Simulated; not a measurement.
## A basis-limit estimate, worked out

An elementary step of CH2F3 (charge -1), singlet ([CH₂F₂ ([F][CH2][F]) + F]⁻ → [CH₂F₂ ([F][CH2][F]) + F]⁻; bonds formed: C2–F4; bonds broken: F1–C2). “Start” is the structure reached by relaxing down from the saddle towards the reactants; PBE0-D4/def2-TZVPD structures. The saddle:

```tsv
atom	x (Å)	y (Å)	z (Å)
F1	-1.4804	-1.0200	-0.0810
C2	-0.0012	0.0005	0.0038
F3	0.3570	-0.2070	-1.2565
F4	1.3926	1.0711	0.3907
H5	-0.6430	0.8380	0.2016
H6	0.3752	-0.6826	0.7414
```

Computed with an electronic-structure code (basis: def2-TZVPPD and def2-QZVPPD); correlated methods freeze the cores.

Energies in eV:

| quantity | saddle | start |
| --- | --- | --- |
| Hartree–Fock, triple zeta (X = 3) | -9182.44787 | -9183.61941 |
| Hartree–Fock, quadruple zeta (X = 4) | -9182.80139 | -9183.97221 |
| MP2 correlation, X = 3 | -26.53238 | -26.26259 |
| MP2 correlation, X = 4 | -28.75129 | -28.47412 |
| CCSD(T) correlation, X = 3 | -27.56578 | -27.28554 |

(1) Work out the barrier at the basis limit: extrapolate Hartree–Fock as E(X) = E∞ + A exp(−7.88 √X) and the MP2 correlation as E(X) = E∞ + B X^−2.97 (the exponents that Neese and Valeev fitted for def2-TZVPP and QZVPP, reused here for the diffuse sets), then add CCSD(T) − MP2 in triple zeta.

T1 diagnostic: at most 0.019.

## Answers

(1) Each step is linear, so take the differences first (saddle − start): Hartree–Fock 1.17154 (X = 3) and 1.17082 (X = 4); MP2 correlation -0.26979 and -0.27717; CCSD(T) correlation -0.28024.
Two points give E∞ = E(4) + w [E(4) − E(3)], with w = 1/(exp(7.88 (2 − √3)) − 1) = 0.1377 for Hartree–Fock and w = 1/((4/3)^2.97 − 1) = 0.7407 for the correlation.
Hartree–Fock: 1.17082 + 0.1377 × (-0.00072) = 1.1707 eV.
MP2 correlation: -0.27717 + 0.7407 × (-0.00738) = -0.2826 eV.
CCSD(T) − MP2: -0.28024 − (-0.26979) = -0.0105 eV.
Sum: 1.1707 + (-0.2826) + (-0.0105) = 0.8776 eV, or 20.24 kcal/mol. Plain CCSD(T) in triple zeta gives 0.8913 eV, so the larger basis shifts the result by -0.0137 eV.

Labels in which every atom is bracketed show which atoms are joined, not bond orders.

For scale, one of the runs: CCSD(T)/def2-TZVPPD, 191 basis functions (an equivalent command: `dft run in.yaml --threads 4`). Hardware: 4 CPU threads, shared host. Wall time 48 s; peak host memory 2.4 GiB.
